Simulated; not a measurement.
Spectroscopic constants of NaF, closed-shell singlet (the spin of the measured ground state).

D_e counts from the fitted minimum to each atom's lowest state at the same level, without counterpoise. The singlet is restricted.

Correlated levels freeze the inner cores; with def2 sets outer-core shells near the valence are correlated too.

Codes used: the program. Each number belongs to the level named beside it.

What is the computed bond energy D_e (B97M-V/def2-TZVPP)?

107.6 kcal/mol

Predict the bond energy D_e from wB97X-V/def2-TZVPP.

111.1 kcal/mol

Give the bond energy D_e at the level CCSD(T)/def2-QZVPP.

112.3 kcal/mol
